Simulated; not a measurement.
Basis-set extrapolation for CH₅NOS₂, SMILES `NC(O)SS` (PBE0-D4/def2-TZVP geometry, frozen core). Multiplicity 1, RHF reference.

|  | def2-TZVPP | def2-QZVPP |
| --- | --- | --- |
| HF | -965.243107 | -965.273832 |
| MP2 correlation | -0.979027 | -1.057953 |
| CCSD(T) correlation | -1.067745 | not run |

Energies in hartree. Use E(X) = E(∞) + A·exp(−7.88·√X) for Hartree–Fock and E(X) = E(∞) + B·X^(−2.97) for correlation, with X = 3 and 4, and add CCSD(T) minus MP2 of the smaller set to the MP2 limit.

What is the CCSD(T) energy at the basis-set limit?

HF limit: -965.273832 + (-0.030725) × 0.13774 = -965.27806. MP2 limit: -1.057953 + (-0.078926) × 0.74074 = -1.11642. Higher-order term: -1.067745 − (-0.979027) = -0.08872. Total: -966.48320 hartree, 452.5 kJ/mol below CCSD(T)/def2-TZVPP.

Wall times of runs on this molecule (10 atoms): PBE0-D4/def2-TZVPP single point, 14 s; PBE0-D4/def2-TZVP vibrational analysis, 6.7 min. They ran on 4 threads (processor not recorded). The program was a development build.
